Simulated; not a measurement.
in.yaml

```yaml
crystal:
  periodic: [false, false, false]
  atoms:
    - {symbol: Al, position_ang: [-0.094678, 0.000000, 0.000000]}
    - {symbol: H, position_ang: [-0.887602, 1.373384, 0.000000]}
    - {symbol: H, position_ang: [-0.887602, -1.373384, 0.000000]}
    - {symbol: H, position_ang: [1.380322, 0.000000, 0.000000]}
    - {symbol: H, position_ang: [2.929322, 0.000000, 0.000000]}
basis:
  gaussian: {orbitals: cc-pVDZ, point_charges: [{charge: -1.00, position_ang: [7.883, -0.913, -0.370]}]}
magnetization: {spin_polarized: false, initial_magnetization: 1}
correlation: {method: bccd_t, electrons: all}
scf: {lower_state_search: off}
```

```sh
$ dft run in.yaml --threads 1 --pin off --events-out ev --progress --plain --max-ram 2393MiB
```

The program prints:

```
these checks for a lower state are left out or cut short: stability, starts, cluster_reference, orbital_swaps, neighbouring_geometries, increment
353 factors; integrals over basis functions are off by at most 1.1e-3 eV
mean field evaluation 1: about -6641.4532 eV, gradient 9.2e0 eV
mean field evaluation 2: about -6641.4710 eV, gradient 9.2e0 eV
mean field evaluation 4: about -6642.6433 eV, gradient 6.7e-1 eV
mean field evaluation 8: about -6642.6490 eV, gradient 1.7e-1 eV
mean field -6642.64922559 eV, -244.1128564911 hartree, gradient 1.6e-6 eV, S^2 0.750000; 0 other end points of the search recorded, 0 dependent functions left out
reference -6642.64922559 eV, -244.1128564911 hartree; 9, 8 occupied and 29, 30 virtual orbitals, 353 factors
second order -2.32291601 eV of doubles, -0.01624764 eV of singles
cycle   1  -2.83424914 eV  change   -4.9e-1 eV  update   5.2e-2
cycle   2  -3.02215038 eV  change   -1.9e-1 eV  update   1.9e-2
cycle   3  -3.02374769 eV  change   -1.6e-3 eV  update   5.9e-3
cycle   4  -3.02392684 eV  change   -1.8e-4 eV  update   2.3e-3
cycle   5  -3.02354513 eV  change    3.8e-4 eV  update   1.0e-3
cycle   6  -3.02359105 eV  change   -4.6e-5 eV  update   3.6e-4
cycle   7  -3.02378713 eV  change   -2.0e-4 eV  update   1.2e-4
cycle   8  -3.02379421 eV  change   -7.1e-6 eV  update   5.6e-5
cycle   9  -3.02377307 eV  change    2.1e-5 eV  update   2.3e-5
cycle  10  -3.02378027 eV  change   -7.2e-6 eV  update   7.5e-6
perturbative correction -0.03922808 eV, -0.0014416053 hartree
Total energy: -6645.71223394 eV, -244.2254199718 hartree
Checks for a lower state left out: stability, starts, cluster_reference, orbital_swaps, neighbouring_geometries, increment
```

Ran on 1 thread of AMD EPYC 7R43, shared host: 1.5 s wall, 0.15 GiB peak host memory.
